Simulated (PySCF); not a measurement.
Molecule: `ClC=O`, CHClO.

Atom-mapped SMILES (the numbers label the heavy atoms): `[O:1]=[CH:2][Cl:3]`. Each H is labelled by its parent atom.

Spin–spin couplings on one PBE0-D3(BJ)/def2-SVP geometry, PySCF 2.14, gas phase, non-relativistic, equivalent pairs averaged; isotopes ¹³C, ¹H, ¹⁷O; functional B3LYP.

**Question.** How do the couplings (Hz) change with the basis set? Times are CPU seconds on 1 thread of an Arm Neoverse V2, shared host. Far from the basis limit: pcJ-0, def2-TZVP.

**Answer.** 
| basis set | functions | ¹J(C2,H(C2)) | ¹J(O1,C2) | core-s |
| --- | --- | --- | --- | --- |
| pcJ-0 | 46 | 233.7 | 54.0 | 0.96 |
| def2-TZVP | 105 | 256.2 | 29.8 | 2.3 |
| aug-cc-pVTZ-J | 180 | 274.7 | 26.5 | 4.9 |
| pcJ-2 | 180 | 271.0 | 26.4 | 4.9 |

The Fermi-contact term samples the wavefunction at the nucleus, which is why sets with added tight s functions (names with J) are made for couplings.
